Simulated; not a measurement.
Input (PBE0/6-31G*):

Input:
```yaml
crystal:
  periodic: [false, false, false]
  atoms:
    - {symbol: C, position_ang: [-0.86779925, -0.02842753, -0.08465418]}
    - {symbol: O, position_ang: [-0.88803194, -1.05093051, 0.59213902]}
    - {symbol: O, position_ang: [0.14572903, 0.69139384, -0.44565963]}
    - {symbol: H, position_ang: [-1.80224265, 0.42334062, -0.47790280]}
    - {symbol: C, position_ang: [1.53606667, 0.43224451, 0.07324310]}
    - {symbol: H, position_ang: [1.59861714, -0.65948461, 0.19327966]}
    - {symbol: H, position_ang: [2.13244424, 0.68953549, -0.81874536]}
basis:
  gaussian:
    orbitals: 6-31G*
hamiltonian:
  xc: {name: PBE0}
total_charge: -1
```

Output:

```
WARN dft: RAYON_NUM_THREADS=4 ignored (pool sized by the plan → 4); use --threads N
Functional definition: PBE0
integrals: 0.02 GiB planned
754 factors; their error is unknown
mean field: 0.17 GiB planned
mean field evaluation 1: about -6204.6877 eV, gradient 3.8e1 eV
mean field evaluation 2: about -6196.3774 eV, gradient 7.1e1 eV
mean field evaluation 4: about -6207.7014 eV, gradient 6.4e0 eV
mean field evaluation 8: about -6207.7820 eV, gradient 1.1e-1 eV
mean field evaluation 16: about -6207.7682 eV, gradient 1.3e-5 eV
mean field -6207.76824667 eV, -228.1312752885 hartree, gradient 1.3e-5 eV, S^2 0.000000; 0 other end points of the search recorded, 0 dependent functions left out
reference -6207.76826134 eV, -228.1312758279 hartree; 16, 16 occupied and 50, 50 virtual orbitals, 754 factors
Total energy: -6207.76826134 eV, -228.1312758279 hartree
```
